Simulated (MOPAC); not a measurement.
# C5H7Cl (SMILES C=C1CCC1Cl): levels of theory compared

Aim: a comparison of 6 runs (AM1, PM3, RM1, PM6, PM6-D3H4, PM7) of C5H7Cl. 

The calculation is run with MOPAC 23.2.5.

7 further runs of the same task are left out: 3 that didn't finish, 4 set aside as unsound or not needed.

## Step 1: The structure to begin with

C5H7Cl has 13 atoms, charge 0, and is taken as a singlet. SMILES: `C=C1CCC1Cl`. The coordinates come from a GFN2-xTB relaxation.

Bond lengths: C1–C2 1.316 Å, C2–C3 1.507 Å, C3–C4 1.541 Å, C2–C5 1.503 Å, C4–C5 1.537 Å, C5–Cl6 1.785 Å, C1–H7 1.077 Å, C1–H8 1.077 Å, C3–H9 1.089 Å, C3–H10 1.089 Å, C4–H11 1.088 Å, C4–H12 1.087 Å, C5–H13 1.091 Å. Some angles: C1–C2–C3 134.8°, C1–C2–C5 133.1°, C3–C2–C5 92.1°, C2–C3–C4 88.9°, C3–C4–C5 89.5°, C2–C5–C4 89.1°, C2–C5–Cl6 115.0°, C4–C5–Cl6 115.4°, C2–C1–H7 121.5°, C2–C1–H8 121.5°.

## Step 2: Energy and gradient at AM1 (run 1)

The input, calc.mop:

```
AM1 DISP GRADIENTS BONDS 1SCF AUX(PRECISION=6) THREADS=1
gradient of C5H7Cl

C -0.803830 1 -1.757590 1 0.470290 1
C -0.230590 1 -0.629600 1 0.107780 1
C 1.182160 1 -0.105860 1 0.119430 1
C 0.643570 1 1.268400 1 -0.322870 1
C -0.765880 1 0.666030 1 -0.435110 1
Cl -2.014680 1 1.446510 1 0.572800 1
H -0.229460 1 -2.581130 1 0.859420 1
H -1.869420 1 -1.894900 1 0.399080 1
H 1.665890 1 -0.125630 1 1.094470 1
H 1.835040 1 -0.588970 1 -0.605940 1
H 1.044240 1 1.652370 1 -1.258300 1
H 0.720310 1 2.035720 1 0.442940 1
H -1.177340 1 0.614650 1 -1.443990 1
```

On the command line:

```bash
$ mopac calc.mop
```

calc.out:

```text
MOPAC v23.2.5
AM1 CALCULATION RESULTS
[...]
           Empirical Formula: C5 H7 Cl  =    13 atoms
      MOLECULAR POINT GROUP   :   C1
[...]
     SCF FIELD WAS ACHIEVED
[...]
                              SUM =         20.38927 KCAL/MOL = FINAL HEAT OF FORMATION
          TOTAL ENERGY            =      -1109.29331 EV
          ELECTRONIC ENERGY       =      -3969.73057 EV
          CORE-CORE REPULSION     =       2860.43726 EV
          COSMO AREA              =        136.22 SQUARE ANGSTROMS
          COSMO VOLUME            =        128.05 CUBIC ANGSTROMS
          GRADIENT NORM           =         65.07841          =       18.04950 PER ATOM
          IONIZATION POTENTIAL    =         10.232401 EV
          HOMO LUMO ENERGIES (EV) =        -10.232  0.688
          NO. OF FILLED LEVELS    =         17
          MOLECULAR WEIGHT        =        102.5633         POINT GROUP:  C1
[...]
              NET ATOMIC CHARGES AND DIPOLE CONTRIBUTIONS
  ATOM NO.   TYPE          CHARGE      No. of ELECS.   s-Pop       p-Pop
    1          C          -0.175088        4.1751     1.23009     2.94500
    2          C          -0.140413        4.1404     1.22308     2.91733
    3          C          -0.136394        4.1364     1.21679     2.91961
    4          C          -0.168794        4.1688     1.22855     2.94024
    5          C          -0.037402        4.0374     1.24087     2.79653
    6         Cl          -0.121480        7.1215     1.98663     5.13485
    7          H           0.120456        0.8795     0.87954
    8          H           0.124714        0.8753     0.87529
    9          H           0.103455        0.8965     0.89654
   10          H           0.098629        0.9014     0.90137
   11          H           0.098784        0.9012     0.90122
   12          H           0.108226        0.8918     0.89177
[...]
 DIPOLE           X         Y         Z       TOTAL
 POINT-CHG.     1.454    -0.778    -0.784     1.826
 HYBRID        -0.070    -0.011    -0.003     0.071
 SUM            1.384    -0.789    -0.786     1.776
[...]
 * JOB ENDED NORMALLY *
[...]
```

Run time: 0.04 s. Hardware: 1 thread of Arm Neoverse N1, shared host.

## Step 3: Energy and gradient at PM3 (run 2)

The input, job.mop:

```
DISP BONDS GRADIENTS 1SCF PM3 AUX(PRECISION=6) T=10M THREADS=1
C5H7Cl gradient

C     -0.803830 +1    -1.757590 +1     0.470290 +1
C     -0.230590 +1    -0.629600 +1     0.107780 +1
C      1.182160 +1    -0.105860 +1     0.119430 +1
C      0.643570 +1     1.268400 +1    -0.322870 +1
C     -0.765880 +1     0.666030 +1    -0.435110 +1
Cl    -2.014680 +1     1.446510 +1     0.572800 +1
H     -0.229460 +1    -2.581130 +1     0.859420 +1
H     -1.869420 +1    -1.894900 +1     0.399080 +1
H      1.665890 +1    -0.125630 +1     1.094470 +1
H      1.835040 +1    -0.588970 +1    -0.605940 +1
H      1.044240 +1     1.652370 +1    -1.258300 +1
H      0.720310 +1     2.035720 +1     0.442940 +1
H     -1.177340 +1     0.614650 +1    -1.443990 +1
```

On the command line:

```bash
$ mopac job.mop
```

job.out:

```text
MOPAC v23.2.5
PM3 CALCULATION RESULTS
[...]
           Empirical Formula: C5 H7 Cl  =    13 atoms
      MOLECULAR POINT GROUP   :   C1
[...]
     SCF FIELD WAS ACHIEVED
[...]
                              SUM =         16.04766 KCAL/MOL = FINAL HEAT OF FORMATION
          TOTAL ENERGY            =      -1016.28697 EV
          ELECTRONIC ENERGY       =      -3848.62223 EV
          CORE-CORE REPULSION     =       2832.33526 EV
          COSMO AREA              =        136.22 SQUARE ANGSTROMS
          COSMO VOLUME            =        128.05 CUBIC ANGSTROMS
          GRADIENT NORM           =         33.01786          =       9.15751 PER ATOM
          IONIZATION POTENTIAL    =         10.210189 EV
          HOMO LUMO ENERGIES (EV) =        -10.210  0.577
          NO. OF FILLED LEVELS    =         17
          MOLECULAR WEIGHT        =        102.5633         POINT GROUP:  C1
[...]
              NET ATOMIC CHARGES AND DIPOLE CONTRIBUTIONS
  ATOM NO.   TYPE          CHARGE      No. of ELECS.   s-Pop       p-Pop
    1          C          -0.109098        4.1091     1.16718     2.94191
    2          C          -0.164390        4.1644     1.21304     2.95135
    3          C          -0.058276        4.0583     1.15612     2.90216
    4          C          -0.117222        4.1172     1.17111     2.94611
    5          C          -0.031482        4.0315     1.20925     2.82223
    6         Cl          -0.057923        7.0579     1.98273     5.07520
    7          H           0.087397        0.9126     0.91260
    8          H           0.091117        0.9089     0.90888
    9          H           0.068000        0.9320     0.93200
   10          H           0.065053        0.9349     0.93495
   11          H           0.066117        0.9339     0.93388
   12          H           0.074784        0.9252     0.92522
[...]
 DIPOLE           X         Y         Z       TOTAL
 POINT-CHG.     0.894    -0.398    -0.410     1.061
 HYBRID         0.285    -0.234    -0.279     0.462
 SUM            1.179    -0.632    -0.688     1.504
[...]
 * JOB ENDED NORMALLY *
[...]
```

Wall time 0.04 s (1 thread of Arm Neoverse N1, shared host).

Run 3 isn't shown in full; the table further down has it.

## Step 4: Energy and forces at PM6 (run 4)

The input, calc.mop:

```
PM6 1SCF BONDS GRADIENTS DISP AUX(PRECISION=6) THREADS=1
C5H7Cl, PM6

C     -0.803830 1    -1.757590 1     0.470290 1
C     -0.230590 1    -0.629600 1     0.107780 1
C      1.182160 1    -0.105860 1     0.119430 1
C      0.643570 1     1.268400 1    -0.322870 1
C     -0.765880 1     0.666030 1    -0.435110 1
Cl    -2.014680 1     1.446510 1     0.572800 1
H     -0.229460 1    -2.581130 1     0.859420 1
H     -1.869420 1    -1.894900 1     0.399080 1
H      1.665890 1    -0.125630 1     1.094470 1
H      1.835040 1    -0.588970 1    -0.605940 1
H      1.044240 1     1.652370 1    -1.258300 1
H      0.720310 1     2.035720 1     0.442940 1
H     -1.177340 1     0.614650 1    -1.443990 1
```

On the command line:

```bash
$ mopac calc.mop
```

calc.out:

```text
MOPAC v23.2.5
PM6 CALCULATION RESULTS
[...]
           Empirical Formula: C5 H7 Cl  =    13 atoms
      MOLECULAR POINT GROUP   :   C1
[...]
     SCF FIELD WAS ACHIEVED
[...]
     *    WARNING - An energy term is incorrect or missing!
     *    FINAL HEAT OF FORMATION     =      8.23789 KCAL/MOL
     *    SUM OF CONTRIBUTIONS TO HoF =      7.86869 KCAL/MOL
     *                     DIFFERENCE =      0.36920 KCAL/MOL
          TOTAL ENERGY            =       -961.42984 EV
          ELECTRONIC ENERGY       =      -3864.43066 EV
          CORE-CORE REPULSION     =       2903.00082 EV
          COSMO AREA              =        136.22 SQUARE ANGSTROMS
          COSMO VOLUME            =        128.05 CUBIC ANGSTROMS
          GRADIENT NORM           =        100.74395          =       27.94134 PER ATOM
          IONIZATION POTENTIAL    =         10.327576 EV
          HOMO LUMO ENERGIES (EV) =        -10.328  0.396
          NO. OF FILLED LEVELS    =         17
          MOLECULAR WEIGHT        =        102.5633         POINT GROUP:  C1
[...]
              NET ATOMIC CHARGES AND DIPOLE CONTRIBUTIONS
  ATOM NO.   TYPE          CHARGE      No. of ELECS.   s-Pop       p-Pop       d-Pop
    1          C          -0.375095        4.3751     1.11578     3.25931
    2          C           0.055522        3.9445     1.09900     2.84548
    3          C          -0.302315        4.3023     1.09025     3.21206
    4          C          -0.285095        4.2851     1.09496     3.19013
    5          C          -0.042311        4.0423     1.12148     2.92083
    6         Cl          -0.168635        7.1686     1.99083     5.17123     0.00658
    7          H           0.166213        0.8338     0.83379
    8          H           0.171126        0.8289     0.82887
    9          H           0.159615        0.8404     0.84038
   10          H           0.154654        0.8453     0.84535
   11          H           0.148876        0.8511     0.85112
   12          H           0.161311        0.8387     0.83869
[...]
 DIPOLE           X         Y         Z       TOTAL
 POINT-CHG.     1.919    -0.824    -1.162     2.390
 HYBRID        -0.113     0.133     0.127     0.215
 SUM            1.806    -0.691    -1.035     2.193
[...]
 * JOB ENDED NORMALLY *
[...]
```

Run time: 0.04 s. Hardware: 1 thread of Arm Neoverse N1, shared host.

Run 5 isn't shown in full; the table further down has it.

## Step 5: Energy and gradient at PM7 (run 6)

The input, job.mop:

```
PM7 1SCF DISP GRADIENTS BONDS AUX(PRECISION=9) THREADS=1
C5H7Cl, PM7

C -0.803830 1 -1.757590 1 0.470290 1
C -0.230590 1 -0.629600 1 0.107780 1
C 1.182160 1 -0.105860 1 0.119430 1
C 0.643570 1 1.268400 1 -0.322870 1
C -0.765880 1 0.666030 1 -0.435110 1
Cl -2.014680 1 1.446510 1 0.572800 1
H -0.229460 1 -2.581130 1 0.859420 1
H -1.869420 1 -1.894900 1 0.399080 1
H 1.665890 1 -0.125630 1 1.094470 1
H 1.835040 1 -0.588970 1 -0.605940 1
H 1.044240 1 1.652370 1 -1.258300 1
H 0.720310 1 2.035720 1 0.442940 1
H -1.177340 1 0.614650 1 -1.443990 1
```

On the command line:

```bash
$ mopac job.mop
```

job.out:

```text
MOPAC v23.2.5
PM7 CALCULATION RESULTS
[...]
           Empirical Formula: C5 H7 Cl  =    13 atoms
      MOLECULAR POINT GROUP   :   C1
[...]
     SCF FIELD WAS ACHIEVED
[...]
     *    WARNING - An energy term is incorrect or missing!
     *    FINAL HEAT OF FORMATION     =     11.26633 KCAL/MOL
     *    SUM OF CONTRIBUTIONS TO HoF =     10.89713 KCAL/MOL
     *                     DIFFERENCE =      0.36920 KCAL/MOL
          TOTAL ENERGY            =       -974.80273 EV
          ELECTRONIC ENERGY       =      -3846.87019 EV
          CORE-CORE REPULSION     =       2872.06746 EV
          COSMO AREA              =        136.22 SQUARE ANGSTROMS
          COSMO VOLUME            =        128.05 CUBIC ANGSTROMS
          GRADIENT NORM           =        105.44023          =       29.24386 PER ATOM
          IONIZATION POTENTIAL    =         10.442448 EV
          HOMO LUMO ENERGIES (EV) =        -10.442  0.253
          NO. OF FILLED LEVELS    =         17
          MOLECULAR WEIGHT        =        102.5633         POINT GROUP:  C1
[...]
              NET ATOMIC CHARGES AND DIPOLE CONTRIBUTIONS
  ATOM NO.   TYPE          CHARGE      No. of ELECS.   s-Pop       p-Pop       d-Pop
    1          C          -0.310955        4.3110     1.09182     3.21913
    2          C          -0.011987        4.0120     1.08009     2.93190
    3          C          -0.289810        4.2898     1.06032     3.22949
    4          C          -0.291172        4.2912     1.06655     3.22462
    5          C          -0.049997        4.0500     1.10972     2.94027
    6         Cl          -0.162427        7.1624     1.98405     5.17192     0.00645
    7          H           0.158278        0.8417     0.84172
    8          H           0.162574        0.8374     0.83743
    9          H           0.160636        0.8394     0.83936
   10          H           0.156905        0.8431     0.84309
   11          H           0.153222        0.8468     0.84678
   12          H           0.164435        0.8356     0.83557
[...]
 DIPOLE           X         Y         Z       TOTAL
 POINT-CHG.     1.889    -0.939    -1.101     2.380
 HYBRID         0.062     0.025    -0.023     0.071
 SUM            1.951    -0.914    -1.123     2.430
[...]
 * JOB ENDED NORMALLY *
[...]
```

It took 0.04 s on 1 thread of Arm Neoverse N1, shared host.

## Step 6: All runs side by side

```csv
run,level,heat of formation (kcal/mol),dipole moment (D),HOMO energy (eV),LUMO energy (eV),wall time
1,AM1,20.39,1.78,-10.23,0.69,0.04 s
2,PM3,16.05,1.50,-10.21,0.58,0.04 s
3,RM1,9.83,2.26,-10.15,0.52,0.04 s
4,PM6,8.24,2.19,-10.33,0.40,0.04 s
5,PM6-D3H4,12.40,2.19,-10.33,0.40,0.04 s
6,PM7,11.27,2.43,-10.44,0.25,0.04 s
```

## Step 7: Outcome

```
                                        quantity          value
                             run 6: total energy   -35.82334 Eh
                            run 6: dipole moment         2.43 D
                              run 6: HOMO energy      -10.44 eV
                              run 6: LUMO energy        0.25 eV
                            run 6: HOMO–LUMO gap       10.70 eV
                        run 6: dispersion energy   -3.41 kJ/mol
run 6: heat of formation at this unrelaxed shape  11.3 kcal/mol
                 run 6: largest force on an atom     3.122 eV/Å
```

What this shows: The dipole moment (its size) runs from 1.50 D (PM3) to 2.43 D (PM7). The HOMO–LUMO gap runs from 10.67 eV (RM1) to 10.92 eV (AM1). Force-field and semi-empirical energies have zeros of their own, so their totals don't compare. All runs together took 0.24 s, the longest 0.04 s.
